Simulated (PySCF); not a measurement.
Isomers of C4H6. Gas-phase values, no solvent. Strings in code marks are SMILES.

The HOMO from two functionals at the same geometries (CAM-B3LYP-D3(BJ)/def2-TZVP), both in PySCF: PBE-D3(BJ)/def2-TZVP and CAM-B3LYP-D3(BJ)/def2-TZVP. 

```
species              PBE-D3(BJ)/def2-TZVP (eV)  CAM-B3LYP-D3(BJ)/def2-TZVP (eV)
-------------------  -------------------------  -------------------------------
`C(#C)CC`                                -6.46                            -9.07
`C1[C@H]2C[C@@H]12`                      -5.86                            -8.41
`C=C1CC1`                                -6.30                            -8.78
```

Over these rows, drawn at random from the members with no instability flagged (it was tested for open shells, ions and some series alone), PBE minus CAM-B3LYP-D3(BJ): mean +2.55 eV, from +2.48 eV to +2.62 eV.
